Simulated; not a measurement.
`FC1(F)NCN1` → 2 C• + 2 F• + 4 H• + 2 N•  (atomization)

Isolated molecules relaxed with PBE0-D4/def2-TZVP; ΔE leaves out vibrations. CCSD(T)/CBS is the MP2 limit (def2-TZVPP, def2-QZVPP) plus CCSD(T) − MP2 in def2-TZVPP, frozen cores. This one scheme is used for every species, atoms too. DFT in def2-TZVPP. B3LYP here is the variant with VWN-RPA as its local correlation; programs differ in this. HSE06 is defined as in plane-wave codes. Open shells (•) are unrestricted, without spin–orbit coupling. Spin–orbit coupling would lower the free atoms: a little for C, F.

Question: What is ΔE at CCSD(T)/CBS? (An estimate is asked.)

Answer: the program gave: +40.19 eV.

Question: What do these levels give: B97M-V, HSE06-D4, BHLYP-D4, B3LYP, r2SCANh, HF/def2-TZVPP? (An estimate is asked.)

Answer: The calculation gave: B97M-V 40.26, HSE06-D4 40.81, BHLYP-D4 38.30, B3LYP 40.02, r2SCANh 39.83, HF/def2-TZVPP 26.23 eV.

Largest T1 diagnostic among the species: 0.011.

From PBE to PBE0 (25 % exact exchange), in def2-TZVPP and without D4, ΔE moves by −1.42 eV: exact exchange takes away binding that semilocal exchange gives to molecules. The D4 term adds +0.29 eV with B3LYP and +0.15 eV with PBE0; it sums over pairs of atoms, weighted by their polarisabilities, and B3LYP, whose exchange is more repulsive, gets the larger term. At CCSD(T), def2-SVP lies −2.34 eV from the extrapolated value and def2-TZVPP −1.31 eV: correlation converges slowly with the basis, and small sets miss more of it in the bonded molecule than in its fragments.

For atomizations the MP2-based limit and the directly extrapolated one differ by several kJ/mol either way, and by 10 to 25 for some Ge, Se and Sn compounds, so smaller differences from it don't rank the levels.

Wall times of runs on species here (10 atoms): BHLYP-D4/def2-TZVPP single point, 1.6 s; PBE0-D4/def2-TZVPP single point, 2.6 s; CCSD(T)/def2-SVP single point, 3.7 s; MP2/def2-QZVPP single point, 22 s; PBE0-D4/def2-TZVP vibrational analysis, 78 s; CCSD(T)/def2-TZVPP single point, 3.5 min. They ran on 4 threads of Arm Neoverse V1 (where recorded). Some hosts were shared, and the program was a development build.
